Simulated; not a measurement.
Someone meant to run HF/3-21G on Cl4Si, triplet, at the geometry of the source list (a higher spin typed on purpose: for a closed-shell molecule this is an excited state).

The program was given this input:
Input:
```yaml
crystal:
  periodic: [false, false, false]
  atoms:
    - {symbol: Cl, position_ang: [-1.18100000, -1.20450000, -1.10200000]}
    - {symbol: Si, position_ang: [0.00000000, 0.00000000, 0.00000000]}
    - {symbol: Cl, position_ang: [-0.78700000, 1.85430000, 0.04460000]}
    - {symbol: Cl, position_ang: [0.03864000, -0.21609000, 0.56322000]}
    - {symbol: Cl, position_ang: [1.83920000, 0.07050000, -0.82000000]}
basis:
  gaussian:
    orbitals: 3-21G.json
hamiltonian:
  xc: hf
magnetization: {spin_polarized: true, initial_magnetization: 2}
```
The basis file holds 3-21G in the JSON format of the Basis Set Exchange.

What the program printed (banner, timings and long lists left out):

```
Functional definition: HF
712 factors; integrals over basis functions are off by at most 9.7e-5 eV
mean field evaluation 1: about -57191.7252 eV, gradient 2.3e1 eV
mean field evaluation 2: about -57192.0878 eV, gradient 2.3e1 eV
mean field evaluation 4: about -57195.1399 eV, gradient 2.0e0 eV
mean field evaluation 8: about -57195.1921 eV, gradient 7.3e-2 eV
mean field evaluation 16: about -57194.5987 eV, gradient 5.1e0 eV
mean field evaluation 32: about -57195.0530 eV, gradient 9.8e-1 eV
mean field evaluation 64: about -57195.1430 eV, gradient 3.3e-1 eV
mean field evaluation 96: about -57194.2838 eV, gradient 2.6e0 eV
mean field evaluation 128: about -57195.1551 eV, gradient 1.5e-1 eV
mean field evaluation 160: about -57193.7585 eV, gradient 2.0e0 eV
mean field -57195.19237093 eV, -2101.8845513380 hartree, gradient 1.5e-5 eV, S^2 2.011628; 2 other end points of the search recorded, 0 dependent functions left out
reference -57195.19237093 eV, -2101.8845513380 hartree; 42, 40 occupied and 23, 25 virtual orbitals, 712 factors
Total energy: -57195.19237093 eV, -2101.8845513380 hartree
```

Question: What went wrong, and how is it mended?

Answer: Two atoms were placed far too close. The run ends without an error, but with the wrong result: -2101.88455 Eh against -2116.43922 Eh for the correct input (14.55 Eh). Mend: move them back to a bonding distance.
```diff
-    - {symbol: Cl, position_ang: [0.03864000, -0.21609000, 0.56322000]}
+    - {symbol: Cl, position_ang: [0.12880000, -0.72030000, 1.87740000]}
```
